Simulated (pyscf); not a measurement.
Thermochemistry of product channels of HO–Ga(F)–F (SMILES [OH][Ga]([F])[F]) + HO–SiH₃ (SMILES O[SiH3]) on the singlet surface, in kcal/mol, from ωB97M-D3(BJ)/def2-TZVP energies (ideal gas, 1 atm, RRHO with modes under 100 cm⁻¹ raised to 100, one conformer, R ln 2 for chiral ones without a mode under 150 cm⁻¹). Optimised with ωB97X-D3(BJ)/def2-SVP in PySCF. In the conformer of HO–SiH₂–O–Ga(F)–F used here, the hydroxyl oxygen also coordinates to gallium, which closes a four-membered ring.

| products | ΔE | ΔH(298 K) | ΔG(600 K) | ΔG(900 K) |
|---|---|---|---|---|
| HO–SiH₂–O–Ga(F)–F (SMILES O[SiH2][O][Ga]([F])[F]) + H₂ (SMILES [H][H]) | [?] | -32.8 | -23.8 | -20.1 |
| HO–Ga(F)–O–SiH₃ (SMILES [OH][Ga]([F])[O][SiH3]) + HF (SMILES F) | [?] | +3.2 | +6.3 | +7.5 |

Question: Complete the blanks.

Answer: 
- HO–SiH₂–O–Ga(F)–F (SMILES O[SiH2][O][Ga]([F])[F]) + H₂ (SMILES [H][H]), ΔE: -30.4
- HO–Ga(F)–O–SiH₃ (SMILES [OH][Ga]([F])[O][SiH3]) + HF (SMILES F), ΔE: +3.3

These are energies of the channels, which say nothing of barriers. Elements up to Kr have no core potential and no relativistic terms here.
